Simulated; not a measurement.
# CHAlS (singlet): wave-function methods side by side at distance Al2–S3 = 7.015 Å, cc-pVDZ

One table from this session's results is given with a row withheld; the runs are named, their logs left out.

Program: an electronic-structure code, Gaussian basis. Level of theory: cc-pVDZ, core rule «outside noble gas», up to 11 orbitals frozen. These are calculated values, not measurements.

The runs, in order: UHF; CCSD(T) on RHF; CCSD(T) on UHF; BCCD(T) on RHF; CISD; CCSDT(Q) on UHF; CASSCF and MRCISD+Q, 2 electrons in 2 orbitals; CASSCF and NEVPT2, 2 electrons in 2 orbitals; CASSCF and MRCISD+Q, 8 electrons in 8 orbitals; CASSCF and NEVPT2, 8 electrons in 8 orbitals.

45 further runs of the same task are left out: 4 for a mislabelled method, 37 that didn't finish, 4 set aside as unsound or not needed.

## The geometry

The geometry derives from a PBE0/def2-TZVP stationary point (not a proven minimum). One bond is set to the value named and the two fragments are kept rigid.

4 atoms, charge 0, spin multiplicity 1.

Atoms are counted from 1 here; the program's logs count them from 0.

Bond lengths: C1–Al2 1.949 Å, C1–H4 1.103 Å. Angles: Al2–C1–H4 115.3°.

The first run:

File in.yaml:

```yaml
crystal:
  periodic: [false, false, false]
  atoms:
    - {symbol: C, position_ang: [0.000026, -0.290466, 2.561393]}
    - {symbol: Al, position_ang: [0.000070, -0.000749, 0.634489]}
    - {symbol: S, position_ang: [-0.000066, -0.334292, -6.372577]}
    - {symbol: H, position_ang: [-0.000031, 0.625506, 3.176696]}
basis:
  gaussian: {orbitals: cc-pVDZ}
magnetization: {spin_polarized: true, initial_magnetization: 0}
hamiltonian: {xc: hf}
output: {orbitals: {seedname: orbitals}}
```

Run with:

```console
$ dft run in.yaml --threads 1 --pin off --events-out ev --progress --plain --max-ram 2393MiB
```

Among the steps run: UHF; CCSD(T) on RHF; CCSD(T) on UHF; BCCD(T) on RHF; CISD; CCSDT(Q) on UHF; CASSCF and MRCISD+Q, 2 electrons in 2 orbitals; CASSCF and NEVPT2, 2 electrons in 2 orbitals; CASSCF and MRCISD+Q, 8 electrons in 8 orbitals; CASSCF and NEVPT2, 8 electrons in 8 orbitals.

One of the session's tables, all rows but one given; the rest of the session is left out.

| method | from UCCSDT(Q) (meV) |
| --- | --- |
| UHF | +7413.8 |
| RMP2 | +4996.3 |
| UMP2 | +1724.5 |
| CISD | +4367.7 |
| RCCSD | +2915.6 |
| UCCSD | +225.6 |
| RCCSD(T) | +2379.0 |
| UCCSD(T) | ? |
| BCCD(T) | +2406.9 |
| UCCSDT | +13.0 |
| UCCSDT(Q) | 0 |
| CASSCF pair | +10896.2 |
| NEVPT2 pair | +4385.9 |
| MRCISD pair | +3866.6 |
| MRCISD+Q pair | +2837.1 |

Q: Estimate the row for UCCSD(T) from the others.

As computed: from UCCSDT(Q) (meV): +61.5. In the column «from UCCSDT(Q) (meV)» it lies between UCCSDT (+13.0) and UCCSD (+225.6).

Among the levels timed on like hardware and quicker than the yardstick, those that no quicker one beats, quickest first: CISD (4.8 s, +4367.7 meV); MRCISD+Q pair (14 s, +2837.1 meV); RCCSD(T) (26 s, +2379.0 meV); UCCSD(T) (80 s, +61.5 meV).

Left out of the table: CASSCF frontier, NEVPT2 frontier, MRCISD frontier, MRCISD+Q frontier (the active space lost an orbital or holds another state than full CI finds).

Limits of these values: The determinant is far from a pure spin state, so its energy mixes those of several spin states (harmless only where they are near-degenerate, as at dissociation). Left out of the table: RHF (another determinant or state than the rows shown). The program flags RCCSD(T), BCCD(T) as in doubt, so those rows may rest on another solution; read them beside their warnings. Warnings: restricted reference is unstable; spin contamination; coupled cluster took another determinant than the lowest; large T1 diagnostic. Restricted and unrestricted rows rest on different reference determinants; where their highest levels disagree by more than a few hundredths of an eV, they describe different states and don't form one ladder. Warnings in the runs' records: lower state, passed over end.

Timing: 10 timed runs behind this (inputs of 4 atoms) needed 4.8 s to 5.5 min of wall time each (median 27 s), on one thread of Arm Neoverse V1. For example: BCCD(T)/cc-pVDZ, 28 s; CCSD(T)/cc-pVDZ (2 runs), 26 to 80 s each; CCSDT(Q)/cc-pVDZ, 5.5 min. Each time covers all that its run computed. The hosts were shared with other jobs. The program was a development build.
